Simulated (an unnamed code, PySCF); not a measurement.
System: C₆H₁₂ (charge 0, singlet). 
Structure (B3LYP-D3(BJ)/def2-TZVP (unnamed code) minimum search):
```xyz
18

C      2.7637     0.3147     0.6928
C      1.4889     0.7015    -0.0503
C      0.5208    -0.4765    -0.2222
C     -0.7015    -0.1081    -1.0061
C     -1.9615    -0.0623    -0.5785
C     -2.4742    -0.3864     0.7906
H      3.4345     1.1684     0.8058
H      2.5364    -0.0645     1.6922
H      3.3076    -0.4686     0.1591
H      0.9744     1.5056     0.4835
H      1.7429     1.1041    -1.0358
H      0.2543    -0.8680     0.7613
H      1.0481    -1.2855    -0.7418
H     -0.5138     0.1725    -2.0396
H     -2.7210     0.2438    -1.2926
H     -1.6829    -0.6708     1.4822
H     -3.0011     0.4719     1.2178
H     -3.1968    -1.2069     0.7501
```

PBE beside other levels, property by property. Valence correlation only, unless marked. Open shells are spin-unrestricted. No spin-orbit coupling. Non-relativistic. Basis-set limits of correlation are two-point, X^-3; Hartree-Fock from the larger set. [CCSD(T)-MP2]/basis is that difference in the basis named. Rows marked 298 K are enthalpies with B3LYP-D3(BJ) harmonic zero-point and thermal terms. Enthalpies of formation rest on the atoms' values in the G2/97 table (older ones for B and Si), with no core term in the frozen-core levels. Frequencies are from the unnamed code or PySCF. The coupled-cluster column (unnamed code) is a level with limits of its own: (a) RI-MP2/CBS(cc-pVTZ,cc-pVQZ)+[CCSD(T)-MP2]/cc-pVTZ; (b) CCSD(T)/CBS(cc-pVTZ,cc-pVQZ).

```json
[
 {"property": "C-C bond dissociation enthalpy, 298 K, to [CH3] (CH3) + [CH2]C/C=C\\C (kcal/mol)", "SVWN5/def2-TZVPD (unnamed code)": "105.5", "B3LYP-D3(BJ)/def2-TZVPD (unnamed code + dftd3)": "84.7", "CCSD(T)/cc-pVDZ (unnamed code)": "87.4", "coupled cluster": "89.9 (b)", "measured": "-"},
 {"property": "enthalpy of formation at 298 K by atomisation (kcal/mol)", "SVWN5/def2-TZVPD (unnamed code)": "-237.8", "B3LYP-D3(BJ)/def2-TZVPD (unnamed code + dftd3)": "-12.4", "CCSD(T)/cc-pVDZ (unnamed code)": "104.3", "coupled cluster": "-7.0 (b)", "measured": "-12.5"},
 {"property": "C-H bond dissociation enthalpy, 298 K, to C[CH]C/C=C\\C + H atom (kcal/mol)", "SVWN5/def2-TZVPD (unnamed code)": "104.6", "B3LYP-D3(BJ)/def2-TZVPD (unnamed code + dftd3)": "95.8", "CCSD(T)/cc-pVDZ (unnamed code)": "95.2", "coupled cluster": "99.6 (a)", "measured": "-"},
 {"property": "C-H bond dissociation enthalpy, 298 K, to [CH2]CC/C=C\\C + H atom (kcal/mol)", "SVWN5/def2-TZVPD (unnamed code)": "109.8", "B3LYP-D3(BJ)/def2-TZVPD (unnamed code + dftd3)": "99.5", "CCSD(T)/cc-pVDZ (unnamed code)": "97.9", "coupled cluster": "102.3 (a)", "measured": "-"}
]
```

Measured values: CRC Handbook, as tabulated in the package chemicals; they hold spin-orbit effects, and any other conformers, which all levels lack, and core correlation, which the frozen-core levels lack. This is an older compilation, not checked against later work.

Problem. What does PBE/def2-TZVPD (unnamed code) give for each property, and on which side of the measured value, or else of coupled cluster, does it fall?

Solution. 
- C-C bond dissociation enthalpy, 298 K, to [CH3] (CH3) + [CH2]C/C=C\C: PBE lies 3.1 kcal/mol below coupled cluster; PBE gives 86.8 kcal/mol.
- enthalpy of formation at 298 K by atomisation: PBE lies 21.3 kcal/mol below the measured value; PBE gives -33.8 kcal/mol.
- C-H bond dissociation enthalpy, 298 K, to C[CH]C/C=C\C + H atom: PBE lies 6.0 kcal/mol below coupled cluster; PBE gives 93.6 kcal/mol.
- C-H bond dissociation enthalpy, 298 K, to [CH2]CC/C=C\C + H atom: PBE lies 4.9 kcal/mol below coupled cluster; PBE gives 97.4 kcal/mol.
